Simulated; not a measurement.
**CH2BN (BH2(CN)): levels of theory compared**

Aim: a comparison of 6 runs (UHF/STO-3G, B2PLYP/STO-3G, UB3LYP/STO-3G, UPBE/STO-3G, wB97X/STO-3G, CCSD(T)/STO-3G) of CH2BN (BH2(CN)). 

Program for the calculation: unnamed code.

78 further runs of the same task are left out: 10 that didn't finish, 68 set aside as unsound or not needed.

## Step 1: The structure to begin with

CH2BN has 5 atoms, charge 0, and is taken as a singlet. As SMILES, `[H]B([H])C#N`. The N5–C4 distance was set to 1.437 Å, away from the relaxed value.

Bond lengths: B1–C4 1.511 Å, C4–N5 1.437 Å, B1–H2 1.166 Å, B1–H3 1.166 Å. Angles: B1–C4–N5 180.0°, H2–B1–C4 118.9°, H3–B1–C4 118.9°, H2–B1–H3 122.2°.

## Step 2: The energy at UHF/STO-3G (run 1)

File molecule.yaml:

```yaml
crystal:
  periodic: [false, false, false]
  atoms:
    - symbol: B
      position_ang: [0.446980, 0.776630, 0.012437]
    - symbol: H
      position_ang: [1.612100, 0.755060, 0.062257]
    - symbol: H
      position_ang: [-0.155030, 1.775070, -0.023033]
    - symbol: C
      position_ang: [-0.307430, -0.532540, -0.008113]
    - symbol: N
      position_ang: [-1.023660, -1.777940, -0.027800]
basis:
  gaussian: {orbitals: STO-3G}
accuracy: high
magnetization: {spin_polarized: true}
hamiltonian: {xc: hf}
```

Run with:

```
$ dft run molecule.yaml --threads 1 --pin off --max-ram 2610MiB --events-out events.jsonl --progress --plain --runs-dir runs
```

Log:

```text
Warning: RAYON_NUM_THREADS=1 ignored (pool sized by the plan → 1); use --threads N
Functional definition: HF
  name "HF"
  exchange = exact_x
  correlation = 0
293 factors; integrals over basis functions are off by at most 8.4e-9 eV
mean field evaluation 1: about -3165.1262 eV, gradient 2.9e1 eV
mean field evaluation 2: about -3165.1317 eV, gradient 2.9e1 eV
mean field evaluation 4: about -3170.3289 eV, gradient 2.5e0 eV
mean field evaluation 8: about -3170.6480 eV, gradient 1.6e-1 eV
mean field evaluation 16: about -3170.6442 eV, gradient 1.1e-8 eV
mean field evaluation 32: about -3169.3545 eV, gradient 1.3e1 eV
mean field evaluation 64: about -3168.5973 eV, gradient 3.4e0 eV
mean field evaluation 96: about -3170.6442 eV, gradient 1.5e-4 eV
mean field -3172.89897579 eV, -116.6018866923 hartree, gradient 3.3e-8 eV, S^2 1.489377; 6 other end points of the search recorded, 0 dependent functions left out
reference -3172.89897579 eV, -116.6018866923 hartree; 10, 10 occupied and 7, 7 virtual orbitals, 293 factors
Total energy: -3172.89897579 eV, -116.6018866923 hartree
```

It took 0.19 s on 1 thread of Arm Neoverse V2, shared host.

## Step 3: A single-point energy at B2PLYP/STO-3G (run 2)

File job.yaml:

```yaml
basis:
  gaussian: {orbitals: STO-3G}
crystal:
  periodic: [false, false, false]
  atoms:
    - {symbol: B, position_ang: [0.446980, 0.776630, 0.012437]}
    - {symbol: H, position_ang: [1.612100, 0.755060, 0.062257]}
    - {symbol: H, position_ang: [-0.155030, 1.775070, -0.023033]}
    - {symbol: C, position_ang: [-0.307430, -0.532540, -0.008113]}
    - {symbol: N, position_ang: [-1.023660, -1.777940, -0.027800]}
total_charge: 0
hamiltonian: {xc: {name: B2PLYP}}
correlation: {frozen_orbitals: {B: 1, C: 1, H: 0, "N": 1}}
accuracy: high
```

Run with:

```
$ dft run job.yaml --threads 1 --pin off --max-ram 2610MiB --events-out events.jsonl --progress --plain --runs-dir runs
```

Log, cut to the lines that bear on the results:

```text
Warning: RAYON_NUM_THREADS=1 ignored (pool sized by the plan → 1); use --threads N
Functional definition: B2PLYP
  name "B2PLYP"
[...]
293 factors; integrals over basis functions are off by at most 8.4e-9 eV
[...]
mean field -3184.27703772 eV, -117.0200227558 hartree, gradient 2.6e-8 eV, S^2 0.000000; 0 other end points of the search recorded, 0 dependent functions left out; unrestricted orbitals would lower it
3 core orbitals not correlated: weight in the atoms' cores, before any rotation towards them, 1.000 or more for the frozen orbitals, at most 0.000 for the correlated occupied ones
reference -3184.27705376 eV, -117.0200233450 hartree; 7, 7 occupied and 7, 7 virtual orbitals, 293 factors
second order -10.17447961 eV of doubles, -0.00000000 eV of singles
Total energy: -3187.02416325 eV, -117.1209777569 hartree
```

Wall time 0.95 s (1 thread of Arm Neoverse V2, shared host); peak memory 0.092 GiB.

Runs 3 to 5 aren't shown in full; the table further down has their settings and results.

## Step 4: The energy at CCSD(T)/STO-3G (run 6)

File in.yaml:

```yaml
basis:
  gaussian:
    orbitals: STO-3G
crystal:
  periodic: [false, false, false]
  atoms:
    - {symbol: B, position_ang: [0.446980, 0.776630, 0.012437]}
    - {symbol: H, position_ang: [1.612100, 0.755060, 0.062257]}
    - {symbol: H, position_ang: [-0.155030, 1.775070, -0.023033]}
    - {symbol: C, position_ang: [-0.307430, -0.532540, -0.008113]}
    - {symbol: "N", position_ang: [-1.023660, -1.777940, -0.027800]}
total_charge: 0
correlation:
  method: ccsd_t
  frozen_orbitals: {B: 1, C: 1, H: 0, "N": 1}
accuracy: high
scf:
  omitted_lower_state_checks: [cluster_reference, increment]
```

Run with:

```
$ dft run in.yaml --threads 1 --pin off --max-ram 2610MiB --events-out events.jsonl --progress --plain --runs-dir runs
```

Log, cut to the lines that bear on the results:

```text
Warning: RAYON_NUM_THREADS=1 ignored (pool sized by the plan → 1); use --threads N
[... 2 set-up lines as earlier in the session ...]
[...]
293 factors; integrals over basis functions are off by at most 8.4e-9 eV
[...]
mean field -3170.64422770 eV, -116.5190262281 hartree, gradient 4.1e-8 eV, S^2 0.000000; 2 other end points of the search recorded, 0 dependent functions left out; unrestricted orbitals would lower it
3 core orbitals not correlated: weight in the atoms' cores, before any rotation towards them, 1.000 or more for the frozen orbitals, at most 0.000 for the correlated occupied ones
reference -3170.64422770 eV, -116.5190262281 hartree; 7, 7 occupied and 7, 7 virtual orbitals, 293 factors
second order -5.86715423 eV of doubles, -0.00000000 eV of singles
cycle   1  -5.65027753 eV  change    2.2e-1 eV  update   2.1e-1
[...]
cycle  26  -7.10249170 eV  change  -6.4e-10 eV  update  1.6e-10
perturbative correction -0.34593531 eV, -0.0127128882 hartree
Total energy: -3178.09265472 eV, -116.7927508723 hartree
Checks for a lower state left out: cluster_reference, increment
```

Wall time 0.16 s (1 thread of Arm Neoverse V2, shared host).

## Step 5: Overview of the runs

```
run           level  frozen core orbitals  energy (Eh)  wall time
  1      UHF/STO-3G                     –  -116.601887     0.19 s
  2   B2PLYP/STO-3G                     3  -117.120978     0.95 s
  3   UB3LYP/STO-3G                     –  -117.284589      1.4 s
  4     UPBE/STO-3G                     –  -117.141178      1.3 s
  5    wB97X/STO-3G                     –  -117.249197      3.6 s
  6  CCSD(T)/STO-3G                     3  -116.792751     0.16 s
```

## Step 6: Outcome

| quantity | value |
| --- | --- |
| run 6: total energy | -116.79275 Eh |
| run 6: correlation energy (3 core orbitals frozen) | -273.7 mEh |
| run 6: (T) correction | -12.71 mEh |
| run 6: T1 diagnostic | 0.088 |

**Reading.** Totals of different functionals can't be ranked against each other. In run 6 the T1 diagnostic is large, so a single reference may not serve. In runs 2, 6 the log says that unrestricted orbitals would lower the reference, so the values rest on an unstable closed-shell determinant (other closed-shell runs at this shape may share the fault). In runs 1, 2, 3, 4, 5, 6 the basis is minimal, so the values are rough. Spin contamination of the reference: run 1 ⟨S²⟩ = 1.49. Where it is this large, the reference is a mixture of spin states, and values that rest on it are in doubt. All runs together took 7.6 s, the longest 3.6 s.
